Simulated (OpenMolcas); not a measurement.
# A workflow on NH2 (SMILES [NH2]), part 2 of 2

OpenMolcas 26.06. Earlier steps stand in the parts before.

## 3. A single-point energy at FCI/pcseg-0 (run 2)

The input, step2.inp:

```
&GATEWAY
BasLib = $CurrDir
Coord
3
bohr
N      0.65211425    -0.81797929     0.27514790
H      0.29400359     1.55006675     0.33030523
H     -0.80286148    -1.67937315    -0.62749868
Basis = pcseg-0
Group = NoSym
&SEWARD
&RASSCF
FileOrb = $CurrDir/step1.RasOrb
Spin = 2
Nactel = 7 0 0
Inactive = 1
Ras2 = 12
CIRoot = 3 3 1
OrbListing = Nothing
OrbAppear = Compact
CIOnly
```

The basis set pcseg-0 is read from a file made from the Basis Set Exchange's data (not shown).

Launch:

```console
export MOLCAS_MEM=1860
pymolcas step2.inp > step2.log
```

Log:

```text
--- Start Module: gateway ---

                                              &GATEWAY

                       available to each process: 1.9 GB of memory, 1 thread

 Basis Set     1 Label: N.PCSEG-0
 Basis set is read from library:.
 basistype.tbl is not found

 Basis Set     2 Label: H.PCSEG-0
 Basis set is read from library:.
 basistype.tbl is not found

++    Symmetry information:
      ---------------------

                    Character Table for C1

                             E
                    a        1  x, y, xy, Rz, z, xz, Ry, yz, Rx, I
--

++    Basis set information:
      ----------------------

      Basis set label: N.PCSEG-0.........

      Electronic valence basis set:
      ------------------
      Associated Effective Charge   7.000000 au
      Associated Actual Charge      7.000000 au
      Nuclear Model: Point charge

      Shell  nPrim  nBasis  Cartesian Spherical Contaminant
         s       6       3        X
         p       3       2        X

      Basis set label: H.PCSEG-0.........

      Electronic valence basis set:
      ------------------
      Associated Effective Charge   1.000000 au
      Associated Actual Charge      1.000000 au
      Nuclear Model: Point charge

      Shell  nPrim  nBasis  Cartesian Spherical Contaminant
         s       3       2        X
--

++    Molecular structure info:
      -------------------------

                    ************************************************
                    **** Cartesian Coordinates / bohr, angstrom ****
                    ************************************************

     Center  Label                x              y              z                     x              y              z
        1      N1               0.652114      -0.817979       0.275148              0.345084      -0.432856       0.145602
        2      H2               0.294004       1.550067       0.330305              0.155580       0.820260       0.174790
        3      H3              -0.802861      -1.679373      -0.627499             -0.424856      -0.888686      -0.332058

                    ***************************************
                    *    InterNuclear Distances / bohr    *
                    ***************************************

               1 N1            2 H2            3 H3
    1 N1       0.000000
    2 H2       2.395606        0.000000
    3 H3       1.916696        3.542567        0.000000

                    *******************************************
                    *    InterNuclear Distances / angstrom    *
                    *******************************************

               1 N1            2 H2            3 H3
    1 N1       0.000000
    2 H2       1.267700        0.000000
    3 H3       1.014272        1.874646        0.000000

                    **************************************
                    *    Valence Bond Angles / degree    *
                    **************************************
                          Atom centers                 Phi
                      2 H2       1 N1       3 H3       109.98
--

            Nuclear Potential Energy              6.85641517 au

--- Stop Module: gateway /rc=_RC_ALL_IS_WELL_ ---

--- Start Module: seward ---

                                              &SEWARD

                       available to each process: 1.9 GB of memory, 1 thread

               SEWARD will generate:
                  Multipole Moment integrals up to order  2
                  Kinetic Energy integrals
                  Nuclear Attraction integrals (point charge)
                  One-Electron Hamiltonian integrals
                  Velocity integrals
                  Orbital angular momentum around (  0.5380  -0.7232   0.2218 )
                  Velocity quadrupole around (  0.5380  -0.7232   0.2218 )
                  Two-Electron Repulsion integrals

                   Integrals are discarded if absolute value <: 1.00E-14
                   Integral cutoff threshold is set to       <: 1.00E-16

            Nuclear Potential Energy              6.85641517 au

      Basis set specifications :
      Symmetry species         a
      Basis functions           13

--- Stop Module: seward /rc=_RC_ALL_IS_WELL_ ---

--- Start Module: rasscf ---

                                              &RASSCF

                       available to each process: 1.9 GB of memory, 1 thread

      Header of the ONEINT file:
      --------------------------

      OrdInt status: non-squared

      Cartesian coordinates in angstrom:
      -----------------------------------------------------
      No.  Label        X            Y            Z
      -----------------------------------------------------
       1   N1         0.34508400  -0.43285600   0.14560200
       2   H2         0.15558000   0.82026000   0.17479000
       3   H3        -0.42485600  -0.88868600  -0.33205800
      -----------------------------------------------------
      Nuclear repulsion energy =    6.85641517

++    Wave function specifications:
      -----------------------------

      Number of closed shell electrons           2
      Number of electrons in active shells       7
      Max number of holes in RAS1 space          0
      Max nr of electrons in RAS3 space          0
      Number of inactive orbitals                1
      Number of active orbitals                 12
      Number of secondary orbitals               0
      Spin quantum number                      0.5
      State symmetry                             1
--

++    Orbital specifications:
      -----------------------

      Symmetry species                           1
                                                 a
      Frozen orbitals                            0
      Inactive orbitals                          1
      Active orbitals                           12
      RAS1 orbitals                              0
      RAS2 orbitals                             12
      RAS3 orbitals                              0
      Secondary orbitals                         0
      Deleted orbitals                           0
      Number of basis functions                 13
--

++    CI expansion specifications:
      ----------------------------

      Number of CSFs                         56628
      Number of determinants                108900
      Number of root(s) required                 3
      Root chosen for geometry opt.              3
      CI roots used                              1     2     3
      weights                                0.333 0.333 0.333
      highest root included in the CI            3
      max. size of the explicit Hamiltonian    200
--

++    Optimization specifications:
      ----------------------------

      RASSCF algorithm: Conventional
      Maximum number of macro iterations       200
      Maximum number of SX iterations          100
      Threshold for RASSCF energy            1.000E-08
      Threshold for max MO rotation          1.000E-01
      Threshold for max BLB element          1.000E-04
      Level shift parameter                  5.000E-01
      Make Quasi-Newton update
--

      The MO-coefficients are taken from the file:
      step1.RasOrb
      Title: RASSCF canonical orbitals for CASPT2

      Total molecular charge    0.00

      ************************************************************************************************************************
      *                                            Wave function control section                                             *
      ************************************************************************************************************************

                                         CASCI only, no orbital optimization will be done.
                                         -------------------------------------------------

          iter iter root      energy       change     param      element    value   shift minimum  type update hh:mm:ss
 Nr of preliminary CI iterations:  15
        1   1    0    0   -55.36702077    0.00E+00   0.00E+00    1  12 1 -1.59E-02*  0.00   0.00    SX    NO    0:00:02

      ************************************************************************************************************************
                                                      Wave function printout:
                       occupation of active orbitals, and spin coupling of open shells (u,d: Spin up or down)
      ************************************************************************************************************************

      Note: transformation to natural orbitals
      has been made, which may change the order of the CSFs.

      printout of CI-coefficients larger than  0.05 for root  1
      energy=     -55.472810
      conf/sym  111111111111     Coeff  Weight
             1  222u00000000   0.97071 0.94228
            24  220u20000000   0.05343 0.00285

      printout of CI-coefficients larger than  0.05 for root  2
      energy=     -55.398057
      conf/sym  111111111111     Coeff  Weight
             2  22u200000000  -0.96382 0.92894
             3  2u2200000000   0.13169 0.01734
             4  u22200000000   0.05049 0.00255

      printout of CI-coefficients larger than  0.05 for root  3
      energy=     -55.230195
      conf/sym  111111111111     Coeff  Weight
             2  22u200000000   0.11351 0.01289
             3  2u2200000000   0.73499 0.54020
             5  2220u0000000  -0.55748 0.31079
             9  2202u0000000   0.15423 0.02379
            10  2ud2u0000000   0.09678 0.00937
            18  2uu2d0000000   0.06587 0.00434
            21  22u020000000  -0.07039 0.00496
            22  2u2020000000  -0.07073 0.00500
            41  22200u000000   0.13370 0.01788
            98  2u20ud000000   0.06030 0.00364
           211  222000u00000  -0.07972 0.00635
           241  2ud200u00000   0.05917 0.00350

      Natural orbitals and occupation numbers for root  1
      sym 1:   1.984258   1.942684   1.970315   0.994329   0.054429   0.026335   0.001441   0.003529   0.012551   0.006250
               0.000906   0.002973

      Natural orbitals and occupation numbers for root  2
      sym 1:   1.978715   1.952459   0.996030   1.981943   0.040328   0.021467   0.000976   0.000666   0.006647   0.014776
               0.003355   0.002638

      Natural orbitals and occupation numbers for root  3
      sym 1:   1.979566   1.351763   1.912114   1.255260   0.437110   0.024776   0.003131   0.009495   0.012472   0.009229
               0.004041   0.001043

      ************************************************************************************************************************
      *                                                    Final results                                                     *
      ************************************************************************************************************************

++    Final optimization conditions:
      ------------------------------

      Average CI energy                             -55.36702077
      RASSCF energy for state  3                    -55.23019506
      Super-CI energy                                 0.00000000
      RASSCF energy change                            0.00000000
      Max change in MO coefficients               0.000E+00
      Max non-diagonal density matrix element     0.000E+00
      Maximum BLB matrix element                 -1.586E-02
      (orbital pair   1,  12 in symmetry   1)
      Norm of electronic gradient            1.181E-02
--

      Final state energy(ies):
      ------------------------

::    RASSCF root number  1 Total energy:    -55.47281018
::    RASSCF root number  2 Total energy:    -55.39805706
::    RASSCF root number  3 Total energy:    -55.23019506
      Von Neumann Entropy (Root   1) =  0.91288

      Mulliken population analysis for root number:  1
      -----------------------------------------------

++    Molecular charges:
      ------------------

      Mulliken charges per centre
      ---------------------------

                N1      H2      H3
      Total    7.4702  0.7924  0.7374

      N-E     -0.4702  0.2076  0.2626

      Total electronic charge=    9.000000

      Total            charge=   -0.000000
--

      Expectation values of various properties for root number:  1
      -----------------------------------------------------------

++    Molecular properties:
      ---------------------

      Charge (e):
                      =   -0.0000
      Dipole Moment (debye):
      Origin of the operator (angstrom)=    0.2847   -0.3827    0.1174
                   X= -1.7383E+00               Y=  8.1627E-01               Z= -8.8007E-01           Total=  2.1125E+00
      Quadrupole Moment (debye*angstrom):
      Origin of the operator (angstrom)=    0.2847   -0.3827    0.1174
                  XX= -7.3022E+00              XY=  5.6628E-01              XZ= -1.7731E-02              YY= -5.8578E+00
                  YZ=  4.5536E-01              ZZ= -7.1219E+00
      In traceless form (debye*angstrom)
                  XX= -8.1233E-01              XY=  8.4942E-01              XZ= -2.6596E-02              YY=  1.3543E+00
                  YZ=  6.8304E-01              ZZ= -5.4196E-01
--

      Mulliken spin population analysis for root number:  1
      ---------------------------------------------------

++    Molecular charges:
      ------------------

      Mulliken spin population per centre
      ---------------------------

                N1      H2      H3
      Total    1.1237 -0.0718 -0.0519

      Total electronic spin=    1.000000
--

      Von Neumann Entropy (Root   2) =  0.86375

      Mulliken population analysis for root number:  2
      -----------------------------------------------

++    Molecular charges:
      ------------------

      Mulliken charges per centre
      ---------------------------

                N1      H2      H3
      Total    7.5825  0.7300  0.6875

      N-E     -0.5825  0.2700  0.3125

      Total electronic charge=    9.000000

      Total            charge=   -0.000000
--

      Expectation values of various properties for root number:  2
      -----------------------------------------------------------

++    Molecular properties:
      ---------------------

      Charge (e):
                      =   -0.0000
      Dipole Moment (debye):
      Origin of the operator (angstrom)=    0.2847   -0.3827    0.1174
                   X= -1.1780E+00               Y=  6.9360E-01               Z= -5.8132E-01           Total=  1.4855E+00
      Quadrupole Moment (debye*angstrom):
      Origin of the operator (angstrom)=    0.2847   -0.3827    0.1174
                  XX= -6.5448E+00              XY= -3.4361E-02              XZ=  1.1419E+00              YY= -4.8679E+00
                  YZ=  3.8228E-01              ZZ= -7.9255E+00
      In traceless form (debye*angstrom)
                  XX= -1.4807E-01              XY= -5.1541E-02              XZ=  1.7128E+00              YY=  2.3673E+00
                  YZ=  5.7341E-01              ZZ= -2.2192E+00
--

      Mulliken spin population analysis for root number:  2
      ---------------------------------------------------

++    Molecular charges:
      ------------------

      Mulliken spin population per centre
      ---------------------------

                N1      H2      H3
      Total    0.8994  0.0637  0.0369

      Total electronic spin=    1.000000
--

      Von Neumann Entropy (Root   3) =  1.59487

      Mulliken population analysis for root number:  3
      -----------------------------------------------

++    Molecular charges:
      ------------------

      Mulliken charges per centre
      ---------------------------

                N1      H2      H3
      Total    7.4177  0.8973  0.6850

      N-E     -0.4177  0.1027  0.3150

      Total electronic charge=    9.000000

      Total            charge=   -0.000000
--

      Expectation values of various properties for root number:  3
      -----------------------------------------------------------

++    Molecular properties:
      ---------------------

      Charge (e):
                      =   -0.0000
      Dipole Moment (debye):
      Origin of the operator (angstrom)=    0.2847   -0.3827    0.1174
                   X= -1.5739E+00               Y= -1.3122E-01               Z= -8.9040E-01           Total=  1.8131E+00
      Quadrupole Moment (debye*angstrom):
      Origin of the operator (angstrom)=    0.2847   -0.3827    0.1174
                  XX= -7.6078E+00              XY=  1.0619E+00              XZ=  3.0421E-01              YY= -7.5459E+00
                  YZ=  6.3454E-01              ZZ= -7.7116E+00
      In traceless form (debye*angstrom)
                  XX=  2.0991E-02              XY=  1.5928E+00              XZ=  4.5631E-01              YY=  1.1374E-01
                  YZ=  9.5182E-01              ZZ= -1.3473E-01
--

      Mulliken spin population analysis for root number:  3
      ---------------------------------------------------

++    Molecular charges:
      ------------------

      Mulliken spin population per centre
      ---------------------------

                N1      H2      H3
      Total    0.2288  0.6101  0.1611

      Total electronic spin=    1.000000
--

      Average orbitals are written to the RASORB file
      Natural orbitals for root   1 are written to the RASORB.1 file
      Natural orbitals for root   2 are written to the RASORB.2 file
      Natural orbitals for root   3 are written to the RASORB.3 file
      Spin density orbitals for root   1 are written to the SPDORB.1 file
      Spin density orbitals for root   2 are written to the SPDORB.2 file
      Spin density orbitals for root   3 are written to the SPDORB.3 file

--- Stop Module: rasscf /rc=_RC_ALL_IS_WELL_ ---
           step2.SpdOrb.1 step2.SpdOrb.2 step2.SpdOrb.3 xmldump
--- Module rasscf spent 3 seconds ---

.##################.
.# Happy landing! #.
.##################.

    Timing: Wall=4.43 User=3.84 System=0.47
```

Run time: 4.8 s. Hardware: 1 thread of Arm Neoverse V1, shared host; peak memory 0.37 GiB.

The roots found:

| excited state | energy (eV) |
| --- | --- |
| 1 | 2.034 |
| 2 | 6.602 |

## 4. Outcome

This closing draws on all 2 parts.

```
                                                             quantity         value
                                    run 1, ROHF/pcseg-0: total energy  -55.36054 Eh
                                   run 1, ROHF/pcseg-0: dipole moment        2.26 D
                                     run 2, FCI/pcseg-0: total energy  -55.47281 Eh
run 2, FCI/pcseg-0: lowest excitation energy within this active space       2.03 eV
```
